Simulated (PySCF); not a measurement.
PySCF input (PBE0/def2-TZVPD):

```python
from pyscf import gto, scf, dft

mol = gto.M(
    atom='''
    Cl    0.00000000    0.00000000    0.00000000
    ''',
    basis='def2-tzvpd',
    charge=-1,
    spin=0,
    verbose=4,
)

mf = dft.RKS(mol, xc='pbe0').density_fit(auxbasis='def2-universal-jkfit')
mf.grids.level = 3
mf.conv_tol = 1e-9
mf.max_cycle = 100
mf.max_memory = 1500
mf.kernel()
if not mf.converged:
    mf = mf.newton()
    mf.kernel(mf.make_rdm1())
mf.analyze()
```

End of the output:

```
Extra cycle  E= -460.129774230723  delta_E= 4.55e-13  |g|= 6.47e-06  |ddm|= 1.2e-05
converged SCF energy = -460.129774230723
**** SCF Summaries ****
Total Energy =                        -460.129774230723399
Nuclear Repulsion Energy =               0.000000000000000
One-electron Energy =                 -641.144176942335321
Two-electron Energy =                  181.014402711611922
Two-electron Coulomb Energy =          209.307856732582252
DFT Exchange-Correlation Energy =      -28.293454020970337
HOMO-LUMO gap [eV] =                     6.757714167211768
**** MO energy ****
MO #1   energy= -101.382139775774  occ= 2
MO #2   energy= -9.20674677251512  occ= 2
MO #3   energy= -6.93549928494309  occ= 2
MO #4   energy= -6.93549928494303  occ= 2
MO #5   energy= -6.93549928494303  occ= 2
MO #6   energy= -0.499456128633465 occ= 2
MO #7   energy= -0.0381426492659624 occ= 2
MO #8   energy= -0.0381426492659215 occ= 2
MO #9   energy= -0.0381426492659078 occ= 2
MO #10  energy= 0.210198767898398  occ= 0
MO #11  energy= 0.210198767898427  occ= 0
MO #12  energy= 0.210198767898443  occ= 0
MO #13  energy= 0.264814280197328  occ= 0
MO #14  energy= 0.40889849957541   occ= 0
MO #15  energy= 0.408898499575411  occ= 0
MO #16  energy= 0.408898499575416  occ= 0
MO #17  energy= 0.408898499575417  occ= 0
MO #18  energy= 0.408898499575418  occ= 0
MO #19  energy= 0.711395722123829  occ= 0
MO #20  energy= 0.711395722123834  occ= 0
MO #21  energy= 0.711395722123867  occ= 0
MO #22  energy= 0.874788659787587  occ= 0
MO #23  energy= 0.874788659787596  occ= 0
MO #24  energy= 0.874788659787609  occ= 0
MO #25  energy= 0.874788659787621  occ= 0
MO #26  energy= 0.874788659787633  occ= 0
MO #27  energy= 1.09361017867973   occ= 0
MO #28  energy= 2.21221108173449   occ= 0
MO #29  energy= 2.21221108173451   occ= 0
MO #30  energy= 2.21221108173451   occ= 0
MO #31  energy= 2.21221108173453   occ= 0
MO #32  energy= 2.21221108173455   occ= 0
MO #33  energy= 2.39890384049641   occ= 0
MO #34  energy= 2.39890384049642   occ= 0
MO #35  energy= 2.39890384049643   occ= 0
MO #36  energy= 2.39890384049643   occ= 0
MO #37  energy= 2.39890384049644   occ= 0
MO #38  energy= 2.39890384049644   occ= 0
MO #39  energy= 2.39890384049647   occ= 0
MO #40  energy= 2.58720388096033   occ= 0
MO #41  energy= 2.58720388096038   occ= 0
MO #42  energy= 2.58720388096039   occ= 0
MO #43  energy= 11.0956443064741   occ= 0
MO #44  energy= 11.0956443064741   occ= 0
MO #45  energy= 11.0956443064741   occ= 0
MO #46  energy= 24.6707437085975   occ= 0
 ** Mulliken pop on meta-lowdin orthogonal AOs  **
 ** Mulliken pop  **
pop of  0 Cl 1s           1.99999
pop of  0 Cl 2s           1.99976
pop of  0 Cl 3s           1.99839
pop of  0 Cl 4s           0.00167
pop of  0 Cl 5s           0.00015
pop of  0 Cl 6s           0.00004
pop of  0 Cl 2px          1.99994
pop of  0 Cl 2py          1.99994
pop of  0 Cl 2pz          1.99994
pop of  0 Cl 3px          1.97675
pop of  0 Cl 3py          1.97675
pop of  0 Cl 3pz          1.97675
pop of  0 Cl 4px          0.01957
pop of  0 Cl 4py          0.01957
pop of  0 Cl 4pz          0.01957
pop of  0 Cl 5px          0.00295
pop of  0 Cl 5py          0.00295
pop of  0 Cl 5pz          0.00295
pop of  0 Cl 6px          0.00044
pop of  0 Cl 6py          0.00044
pop of  0 Cl 6pz          0.00044
pop of  0 Cl 7px          0.00036
pop of  0 Cl 7py          0.00036
pop of  0 Cl 7pz          0.00036
pop of  0 Cl 3dxy         0.00000
pop of  0 Cl 3dyz         0.00000
pop of  0 Cl 3dz^2        0.00000
pop of  0 Cl 3dxz         0.00000
pop of  0 Cl 3dx2-y2      0.00000
pop of  0 Cl 4dxy         0.00000
pop of  0 Cl 4dyz         0.00000
pop of  0 Cl 4dz^2        0.00000
pop of  0 Cl 4dxz         0.00000
pop of  0 Cl 4dx2-y2      0.00000
pop of  0 Cl 5dxy         0.00000
pop of  0 Cl 5dyz         0.00000
pop of  0 Cl 5dz^2        0.00000
pop of  0 Cl 5dxz         0.00000
pop of  0 Cl 5dx2-y2      0.00000
pop of  0 Cl 4f-3         0.00000
pop of  0 Cl 4f-2         0.00000
pop of  0 Cl 4f-1         0.00000
pop of  0 Cl 4f+0         0.00000
pop of  0 Cl 4f+1         0.00000
pop of  0 Cl 4f+2         0.00000
pop of  0 Cl 4f+3         0.00000
 ** Mulliken atomic charges  **
charge of    0Cl =     -1.00000

WARN: System has nonzero charge -1; the dipole moment is origin-dependent.
Location of origin: [0. 0. 0.]

Dipole moment(X, Y, Z, Debye):  0.00000,  0.00000,  0.00000
```
